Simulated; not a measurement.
Input file:

```yaml
crystal:
  periodic: [false, false, false]
  atoms:
    - {symbol: B, position_ang: [0.000000, 0.000000, 0.000000]}
    - {symbol: H, position_ang: [0.414685, 0.812495, 0.810653]}
    - {symbol: H, position_ang: [-0.424327, -0.807694, 0.810461]}
    - {symbol: H, position_ang: [-0.412812, 0.808646, -0.815443]}
    - {symbol: H, position_ang: [0.422454, -0.813448, -0.805671]}
basis:
  gaussian: {orbitals: 6-31G, fitting: {mean_field: def2-universal-jkfit}}
total_charge: 1
magnetization: {spin_polarized: false, initial_magnetization: 2}
correlation: {active_space: {window: {electrons: 4, orbitals: 4}, states: [{multiplicity: 4, weights: [1, 1, 1, 1, 1, 1, 1, 1, 1, 1, 1, 1, 1, 1, 1, 1, 1, 1, 1, 1, 1, 1, 1, 1, 1, 1, 1, 1, 1, 1]}]}}
accuracy: high
scf: {lower_state_search: full}
```

```sh
$ dft run in.yaml --threads 1 --pin off --events-out ev --progress --plain --max-ram 2393MiB
```

(1) One thing in this input was set wrong on purpose, beside settings that are merely unusual. What is the gravest fault, and what does the program do?

Results:

(1) Impossible set of states or weights. How the run ends: stopped by an error.
```
147 factors; integrals over basis functions are off by at most 5.5e-2 eV
mean field evaluation 1: about -717.9633 eV, gradient 1.0e1 eV
mean field evaluation 2: about -718.5430 eV, gradient 2.3e0 eV
mean field evaluation 4: about -718.6168 eV, gradient 3.0e-1 eV
mean field evaluation 8: about -718.5994 eV, gradient 9.6e-1 eV
mean field evaluation 16: about -718.0766 eV, gradient 5.1e0 eV
mean field evaluation 32: about -718.6183 eV, gradient 7.3e-6 eV
mean field -718.61834384 eV, -26.4087370390 hartree, gradient 5.4e-8 eV, S^2 2.000000; 9 other end points of the search recorded, 0 dependent functions left out
reference -718.61834384 eV, -26.4087370390 hartree; 5, 3 occupied and 12, 14 virtual orbitals, 147 factors
Error: 4 electrons in 4 orbitals have no state of multiplicity 4
```

The calculation behind this (5 atoms in its input) lasted 0.09 s of wall time on one thread of AMD EPYC 9R45. The host was shared, and the program was a development build.
